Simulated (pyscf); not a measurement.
Optimised with ωB97X-D3(BJ)/def2-SVP in PySCF. Correlated levels are frozen-core, on RHF or UHF. ΔMP2 is the change of the MP2 total energy from the triple- to the quadruple-zeta basis.

Problem. Estimate the classical barrier height and the reaction energy of H₂Si=AsH (SMILES [SiH2]=[AsH]) + SiH₄ (SMILES [SiH4]) → H₃Si–AsH₂ (SMILES [SiH3][AsH2]) + SiH₂ (SMILES [SiH2]) [singlet] at CCSD(T)/def2-TZVPP + ΔMP2(QZVPP). The step runs on the singlet surface, breaks As–Si, H–Si and forms As–Si, As–H; take the separated reactants as zero.

Solution. ΔE‡ = 37.5 kcal/mol, ΔE = +27.7 kcal/mol. Zero-point energy shifts the barrier by +0.4 kcal/mol. At the saddle the Si–H bond of silane breaks while As–H and a new As–Si bond form, with an imaginary mode of 464i cm⁻¹. On the product side the descent ends in an adduct with a As–Si contact, 29.5 kcal/mol under the separated species and 35.6 kcal/mol under the saddle at ωB97X-D3(BJ)/def2-TZVP. What is counted as broken (As–Si) persists as a longer contact in the product adduct; parting that adduct is a step of its own. At ωB97X-D3(BJ)/def2-TZVP the barrier from the zero used here is 32.9 kcal/mol. The same reactants have a lower exit, to H₃Si–AsH–SiH₃ (barrier +19.2 kcal/mol at ωB97M-D3(BJ)/def2-TZVP, against +35.1 kcal/mol here). One saddle was located; it need not be the lowest between these sides. The CCSD(T) − MP2 part came from the unnamed code, without density fitting, on the same reference. The frozen core leaves the outer d or s,p core shells of the metals and heavy elements correlated in the MP2 and CC values, and def2-TZVPP describes them poorly, which can shift differences by a few kcal/mol. Elements up to Kr have no core potential and no relativistic terms here.
